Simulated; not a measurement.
A run for the program: U-wB97X-V/cc-pV(T+d)Z on CH6Si (SMILES C[SiH3]), a point of a bond scan (R = 2.533 Å). Files ending in .json are basis or fitting sets from the Basis Set Exchange.

Input:
```yaml
crystal:
  periodic: [false, false, false]
  atoms:
    - {symbol: C, position_ang: [-1.23648686, -0.11630014, 0.01880170]}
    - {symbol: Si, position_ang: [1.28487558, 0.12085143, -0.01953749]}
    - {symbol: H, position_ang: [-1.68363263, 0.59555750, 0.71505463]}
    - {symbol: H, position_ang: [-1.52801724, -1.12125862, 0.32947400]}
    - {symbol: H, position_ang: [-1.65959714, 0.06752666, -0.97045772]}
    - {symbol: H, position_ang: [1.67453657, 1.48826845, -0.44236006]}
    - {symbol: H, position_ang: [1.88638283, -0.84891094, -0.96726841]}
    - {symbol: H, position_ang: [1.85366223, -0.13007868, 1.32729575]}
basis:
  gaussian:
    orbitals: cc-pV_T+d_Z.json
hamiltonian:
  xc: {name: wB97X-V}
magnetization: {spin_polarized: true, initial_magnetization: 0}
```

Output:

```
WARN dft: RAYON_NUM_THREADS=2 ignored (pool sized by the plan → 2); use --threads N
Functional definition: wB97X-V
integrals: 0.07 GiB planned
841 factors; their error is unknown
integrals: 0.10 GiB planned
217 factors; integrals over basis functions are off by at most 1.3e-5 eV
mean field: 0.85 GiB planned
mean field evaluation 1: about -9007.1632 eV, gradient 2.3e1 eV
mean field evaluation 2: about -9007.7967 eV, gradient 2.0e1 eV
mean field evaluation 4: about -9009.8862 eV, gradient 2.7e-1 eV
mean field evaluation 8: about -9009.9261 eV, gradient 2.2e-2 eV
mean field -9009.92613476 eV, -331.1086783053 hartree, gradient 6.6e-5 eV, S^2 0.000000; 0 other end points of the search recorded, 0 dependent functions left out
reference -9009.92613282 eV, -331.1086782340 hartree; 13, 13 occupied and 140, 140 virtual orbitals, 841 factors
Total energy: -9009.92613282 eV, -331.1086782340 hartree
```

The run converged.

Cost: very roughly 6 core-seconds.
